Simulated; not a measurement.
# H₂Cl (doublet): inputs that go wrong at distance Cl1–H2 along a hydrogen transfer = 1.403 Å

2 inputs are run for H₂Cl (doublet) as typed; the log has to tell whether the result can be used and what must change.

Computed with an electronic-structure code, Gaussian basis. Level: the settings change from run to run.

### 1 The system

The geometry derives from fragments relaxed apart (PBE0/def2-TZVP) and kept rigid, so it is no stationary point. A hydrogen atom is moved between rigid fragments.

3 atoms, charge 0, spin multiplicity 2.

Atoms are counted from 1 here; the program's logs count them from 0.

Bond lengths: Cl1–H2 1.403 Å.

### 2 Input 1

in.yaml

```yaml
crystal:
  periodic: [false, false, false]
  atoms:
    - {symbol: Cl, position_ang: [0.000000, 0.000000, -1.239000]}
    - {symbol: H, position_ang: [0.000000, 0.000000, 0.164000]}
    - {symbol: H, position_ang: [0.000000, 0.000000, 1.075000]}
basis:
  gaussian: {orbitals: def2-mTZVP}
magnetization: {spin_polarized: false, initial_magnetization: 1}
hamiltonian: {xc: pbe0}
correlation: {method: fic_mrcisd_q, electrons: outside_noble_gas, active_space: {window: {electrons: 3, orbitals: 3}}}
```

Launch:

```sh
$ dft run in.yaml --threads 1 --pin off --events-out ev --progress --plain --max-ram 2393MiB
```

Log:

```text
Error: invalid value for `correlation.active_space`: it starts from restricted Hartree–Fock orbitals; set hamiltonian.xc: hf without magnetization.spin_polarized
```

Run time: 0.03 s. Hardware: 1 thread of Arm Neoverse V2, shared host.

What is wrong: The run was refused. An active space is asked on a functional's orbitals. To mend it, start from Hartree-Fock.

### 3 Input 2

in.yaml

```yaml
crystal:
  periodic: [false, false, false]
  atoms:
    - {symbol: Cl, position_ang: [0.000000, 0.000000, -1.239000]}
    - {symbol: H, position_ang: [0.000000, 0.000000, 0.164000]}
    - {symbol: H, position_ang: [0.000000, 0.000000, 1.075000]}
basis:
  gaussian: {orbitals: def2-SVP}
correlation: {active_space: {window: {electrons: 3, orbitals: 3}}}
magnetization: {spin_polarized: true, initial_magnetization: 1}
```

The command is unchanged.

Log:

```text
Error: invalid value for `correlation.active_space`: it starts from restricted Hartree–Fock orbitals; set hamiltonian.xc: hf without magnetization.spin_polarized
```

Run time: 0.03 s. Hardware: 1 thread of Arm Neoverse V2, shared host.

Diagnosis: The run was refused. An active space is asked on unrestricted orbitals. Cure: drop spin_polarized: true.

### 4 How the runs ended

```csv
input,level,ended,cause,time
1,"MRCISD+Q(3,3)/def2-mTZVP",refused,an active space is asked on a functional's orbitals,0.03 s
2,"CASSCF(3,3)/def2-SVP",refused,an active space is asked on unrestricted orbitals,0.03 s
```

2 refused.
